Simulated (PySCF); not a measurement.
# SMILES C1C(C)(C)S1, C4H8S

Molfile (atoms numbered from 1):
```
C4H8S
     RDKit          3D

 13 13  0  0  0  0  0  0  0  0999 V2000
    1.4740    0.0123   -0.1150 C   0  0  0  0  0  0  0  0  0  0  0  0
   -0.0297    0.0424   -0.1764 C   0  0  0  0  0  0  0  0  0  0  0  0
   -0.6596    1.3359    0.2662 C   0  0  0  0  0  0  0  0  0  0  0  0
   -0.7591   -1.2137    0.1034 C   0  0  0  0  0  0  0  0  0  0  0  0
   -0.7804   -0.7464   -1.6403 S   0  0  0  0  0  0  0  0  0  0  0  0
    1.8102    0.2024    0.9099 H   0  0  0  0  0  0  0  0  0  0  0  0
    1.8615   -0.9542   -0.4381 H   0  0  0  0  0  0  0  0  0  0  0  0
    1.9037    0.7844   -0.7568 H   0  0  0  0  0  0  0  0  0  0  0  0
   -1.7470    1.2843    0.2069 H   0  0  0  0  0  0  0  0  0  0  0  0
   -0.3225    2.1653   -0.3594 H   0  0  0  0  0  0  0  0  0  0  0  0
   -0.3728    1.5570    1.2998 H   0  0  0  0  0  0  0  0  0  0  0  0
   -0.1788   -2.1001    0.3386 H   0  0  0  0  0  0  0  0  0  0  0  0
   -1.7147   -1.1459    0.6131 H   0  0  0  0  0  0  0  0  0  0  0  0
  1  2  1  0
  2  3  1  0
  2  4  1  0
  4  5  1  0
  5  2  1  0
  1  6  1  0
  1  7  1  0
  1  8  1  0
  3  9  1  0
  3 10  1  0
  3 11  1  0
  4 12  1  0
  4 13  1  0
M  END
```

Method used: PySCF, TDDFT CAM-B3LYP/def2-TZVPD excited states, vertical, gas phase. Geometry: PBE0-D3(BJ)/def2-TZVP.

Question: Give the one- and two-photon strengths of the lowest singlets.

Answer: δ for parallel linear polarisation; σ at the peak of a Lorentzian of half width 0.1 eV, single beam; Ω is circular over linear.
```csv
state,E (eV),f,photon λ (nm),δ (au),σ (GM),Ω,main
S1,4.69,0.000,529,2.75,0.02,1.50,"HOMO→LUMO 0.45, HOMO→LUMO+1 0.31"
S2,5.98,0.039,414,90.9,1.19,1.50,"HOMO→LUMO+2 0.48, HOMO→LUMO+1 0.27"
S3,6.17,0.003,402,11.7,0.16,1.50,"HOMO→LUMO+2 0.30, HOMO→LUMO 0.28"
S4,6.68,0.043,371,376,6.14,0.33,HOMO→LUMO+3 0.90
S5,6.84,0.000,363,56.2,0.96,1.50,"HOMO→LUMO+4 0.53, HOMO→LUMO+1 0.23"
S6,7.11,0.052,349,6.49,0.12,1.50,"HOMO−1→LUMO 0.54, HOMO−1→LUMO+1 0.28"
```

Among these, the strongest one-photon state is S6, the strongest two-photon state S4, with a dipole change of 2.5 D (relaxed, norm of the difference vector).

Run time: the PySCF run behind this (13 atoms in its input) took 67 s on one thread of Arm Neoverse V1. The host was shared with other jobs, which can slow a run.
